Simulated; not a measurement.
# B2 (SMILES B#B) at 6 levels

Wanted: a comparison of 6 runs (U-r2SCAN/3-21G, U-revPBE/3-21G, U-wB97M-V/6-31G, RPA@PBE/3-21G, UCCSDT(Q)/3-21G, UCCSDT/3-21G) of B2. 

The calculation is run with an electronic-structure code.

45 further runs of the same task are left out: 2 that didn't finish, 43 set aside as unsound or not needed.

## 1. Starting point

B2: 2 atoms, total charge 0, spin state triplet. As SMILES, `B#B`. The B2–B1 distance was set to 2.108 Å, away from the relaxed value.

Bond lengths: B1–B2 2.108 Å.

## 2. The energy at U-r2SCAN/3-21G (run 1)

Contents of in.yaml:

```yaml
crystal:
  periodic: [false, false, false]
  atoms:
    - {symbol: B, position_ang: [0.000000, 0.000000, -0.702580]}
    - {symbol: B, position_ang: [0.000000, 0.000000, 1.405120]}
basis:
  gaussian:
    orbitals: 3-21G.json
magnetization:
  spin_polarized: true
  initial_magnetization: 2
hamiltonian:
  xc: {name: r2SCAN}
accuracy: high
```

The basis set 3-21G is read from a file made from the Basis Set Exchange's data (not shown).

Launch:

```bash
$ dft run in.yaml --threads 1 --pin off --max-ram 2610MiB --events-out events.jsonl --progress --plain --runs-dir runs
```

What it wrote:

```text
Warning: RAYON_NUM_THREADS=1 ignored (pool sized by the plan → 1); use --threads N
Functional definition: r2SCAN
  name "r2SCAN"
  parameter k0 = 0.174
  parameter k1 = 0.065
  parameter a1 = 4.9479
  exchange = r2scan_x(k0 = k0, k1 = k1, a1 = a1)
  correlation = r2scan_c
390 factors; integrals over basis functions are off by at most 2.9e-9 eV
mean field evaluation 1: about -1335.2755 eV, gradient 2.0e0 eV
mean field evaluation 2: about -1335.3327 eV, gradient 4.8e-1 eV
mean field evaluation 4: about -1335.3359 eV, gradient 1.4e-1 eV
mean field evaluation 8: about -1335.3364 eV, gradient 7.4e-4 eV
mean field evaluation 16: about -1335.3364 eV, gradient 4.1e-7 eV
mean field evaluation 32: about -1335.3364 eV, gradient 2.4e-3 eV
mean field evaluation 64: about -1335.2855 eV, gradient 9.0e-1 eV
mean field -1335.33636370 eV, -49.0727062423 hartree, gradient 6.3e-8 eV, S^2 2.006464; 8 other end points of the search recorded, 0 dependent functions left out
reference -1335.33636476 eV, -49.0727062813 hartree; 6, 4 occupied and 12, 14 virtual orbitals, 390 factors
Total energy: -1335.33636476 eV, -49.0727062813 hartree
```

Run time: 14 s. Hardware: 1 thread of Arm Neoverse N1, shared host; peak memory 0.14 GiB.

## 3. A single-point energy at U-revPBE/3-21G (run 2)

Contents of run.yaml:

```yaml
basis:
  gaussian: {orbitals: 3-21G.json}
crystal:
  periodic: [false, false, false]
  atoms:
    - symbol: B
      position_ang: [0.000000, 0.000000, -0.702580]
    - symbol: B
      position_ang: [0.000000, 0.000000, 1.405120]
hamiltonian: {xc: {name: revPBE}}
accuracy: high
magnetization: {spin_polarized: true, initial_magnetization: 2}
```

The basis set 3-21G is read from a file made from the Basis Set Exchange's data (not shown).

Launch:

```bash
$ dft run run.yaml --threads 1 --pin off --max-ram 2610MiB --events-out events.jsonl --progress --plain --runs-dir runs
```

What it wrote:

```text
Warning: RAYON_NUM_THREADS=1 ignored (pool sized by the plan → 1); use --threads N
Functional definition: revPBE
  name "revPBE"
  parameter kappa = 1.245
  parameter beta = 0.06672455060314922
  exchange = pbe_x(kappa = kappa, mu = beta*pi^2/3)
  correlation = pbe_c(beta = beta)
390 factors; integrals over basis functions are off by at most 2.9e-9 eV
mean field evaluation 1: about -1336.0188 eV, gradient 2.2e0 eV
mean field evaluation 2: about -1336.0739 eV, gradient 5.9e-1 eV
mean field evaluation 4: about -1336.0737 eV, gradient 7.3e-2 eV
mean field evaluation 8: about -1336.0738 eV, gradient 1.7e-3 eV
mean field evaluation 16: about -1336.0738 eV, gradient 1.8e-7 eV
mean field evaluation 32: about -1335.7917 eV, gradient 7.3e-2 eV
mean field evaluation 64: about -1336.0738 eV, gradient 9.3e-9 eV
mean field -1336.07381743 eV, -49.0998071670 hartree, gradient 9.3e-9 eV, S^2 2.002516; 7 other end points of the search recorded, 0 dependent functions left out
reference -1336.07382020 eV, -49.0998072689 hartree; 6, 4 occupied and 12, 14 virtual orbitals, 390 factors
Total energy: -1336.07382020 eV, -49.0998072689 hartree
```

It took 3.3 s on 1 thread of Arm Neoverse N1, shared host.

Run 3 isn't shown in full; the table further down has it.

## 4. A single-point energy at RPA@PBE/3-21G (run 4)

Contents of job.yaml:

```yaml
crystal:
  periodic: [false, false, false]
  atoms:
    - symbol: B
      position_ang: [0.000000, 0.000000, -0.702580]
    - symbol: B
      position_ang: [0.000000, 0.000000, 1.405120]
basis:
  gaussian: {orbitals: 3-21G.json}
magnetization: {spin_polarized: true, initial_magnetization: 2}
hamiltonian: {xc: {name: PBE}}
correlation: {method: rpa, frozen_orbitals: {B: 1}}
accuracy: high
```

The basis set 3-21G is read from a file made from the Basis Set Exchange's data (not shown).

Launch:

```bash
$ dft run job.yaml --threads 1 --pin off --max-ram 2610MiB --events-out events.jsonl --progress --plain --runs-dir runs
```

What it wrote (excerpt; [...] marks lines left out):

```text
Warning: RAYON_NUM_THREADS=1 ignored (pool sized by the plan → 1); use --threads N
Functional definition: PBE
  name "PBE"
[...]
390 factors; integrals over basis functions are off by at most 2.9e-9 eV
[...]
mean field -1333.90119597 eV, -49.0199648013 hartree, gradient 3.2e-9 eV, S^2 2.002369; 11 other end points of the search recorded, 0 dependent functions left out
2 core orbitals not correlated: weight in the atoms' cores, before any rotation towards them, 1.000 or more for the frozen orbitals, at most 0.000 for the correlated occupied ones
reference -1327.87456306 eV, -48.7984901267 hartree; 4, 2 occupied and 12, 14 virtual orbitals, 390 factors
Total energy: -1333.07046007 eV, -48.9894358199 hartree
```

It took 4.8 s on 1 thread of Arm Neoverse N1, shared host; peak memory 0.1 GiB.

Run 5 isn't shown in full; the table further down has it.

## 5. A single-point energy at UCCSDT/3-21G (run 6)

Contents of input.yaml:

```yaml
crystal:
  periodic: [false, false, false]
  atoms:
    - symbol: B
      position_ang: [0.000000, 0.000000, -0.702580]
    - symbol: B
      position_ang: [0.000000, 0.000000, 1.405120]
basis:
  gaussian:
    orbitals: 3-21G.json
magnetization:
  spin_polarized: true
  initial_magnetization: 2
correlation:
  method: ccsdt
  frozen_orbitals: {B: 1}
accuracy: high
scf:
  omitted_lower_state_checks: [cluster_reference, increment]
```

The basis set 3-21G is read from a file made from the Basis Set Exchange's data (not shown).

Launch:

```bash
$ dft run input.yaml --threads 1 --pin off --max-ram 2610MiB --events-out events.jsonl --progress --plain --runs-dir runs
```

What it wrote:

```text
Warning: RAYON_NUM_THREADS=1 ignored (pool sized by the plan → 1); use --threads N
[... 17 lines left out ...]
2 core orbitals not correlated: weight in the atoms' cores, before any rotation towards them, 1.000 or more for the frozen orbitals, at most 0.000 for the correlated occupied ones
[... 65 lines left out ...]
Total energy: -1331.22869360 eV, -48.9217521507 hartree
Checks for a lower state left out: cluster_reference, increment
```

It took 2.2 s on 1 thread of Arm Neoverse N1, shared host.

## 6. Overview of the runs

```csv
run,level,frozen core orbitals,energy (Eh),⟨S²⟩,wall time
1,U-r2SCAN/3-21G,–,-49.072706,2.006,14 s
2,U-revPBE/3-21G,–,-49.099807,2.003,3.3 s
3,U-wB97M-V/6-31G,–,-49.348020,2.007,12 s
4,RPA@PBE/3-21G,2,-48.989436,2.002,4.8 s
5,UCCSDT(Q)/3-21G,2,-48.922132,2.296,3.3 s
6,UCCSDT/3-21G,2,-48.921752,2.296,2.2 s
```

## 7. Summary of results

| quantity | value |
| --- | --- |
| run 6: total energy | -48.92175 Eh |
| run 6: correlation energy (2 core orbitals frozen) | -108.9 mEh |
| run 6: ⟨S²⟩ of the reference determinant | 2.296 |
| run 6: T1 diagnostic | 0.162 |

In words: Totals of different functionals can't be ranked against each other. Spin contamination of the reference: run 5 ⟨S²⟩ = 2.30, run 6 ⟨S²⟩ = 2.30. All runs together took 39 s, the longest 14 s.
